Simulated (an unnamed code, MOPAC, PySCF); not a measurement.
Pair of molecules: H2O (SMILES O) (first 3 atoms) with ClF (SMILES FCl); geometry from B3LYP-D3(BJ)/def2-TZVP.
(charge 0, multiplicity 1):
```
atom    x (Å)    y (Å)    z (Å)
----  -------  -------  -------
O     -0.3291   0.4642   0.0271
H     -0.7149  -0.3333  -0.3545
H      0.5468   0.5502  -0.3677
F      0.3884  -0.5025   3.9660
Cl     0.0851  -0.0926   2.3757
```

Interaction energies are E(AB) − E(A) − E(B) at the monomers' geometry in the complex; basis-set methods are counterpoise corrected.

Cores are frozen in the correlated methods. CBS: X⁻³ extrapolation of the correlation energy, Hartree–Fock from the larger set. Rows in 6-31G* carry no dispersion term and start afresh at each structure (6-31G* with six Cartesian d functions). MP2/6-31G* freezes PySCF's default core. The state that PM3, PM6 reach isn't checked.

Programs: the unnamed code with Gaussian orbitals; MOPAC for PM3, PM6 (differences of heats of formation); PySCF for 6-31G* rows.

| level | interaction energy (kJ/mol) |
|---|---|
| PM3 | 2.4 |
| PM6 | -15.8 |
| PBE/def2-TZVPPD | -32.9 |
| B97M-V/def2-TZVPPD | -32.5 |
| wB97M-V/def2-TZVPPD | -25.0 |
| MP2/6-31G* | -18.6 |
| MP2/aug-cc-pV(T+d)Z | -22.6 |
| CCSD/aug-cc-pV(T+d)Z | ___ |
| MP2/CBS(aug-cc-pV(T+d)Z, aug-cc-pV(Q+d)Z) + ΔCCSD(T)/aug-cc-pV(T+d)Z | -22.5 |

Q: Some entries are withheld; supply them.

A: 
- CCSD/aug-cc-pV(T+d)Z, interaction energy (kJ/mol): -17.3
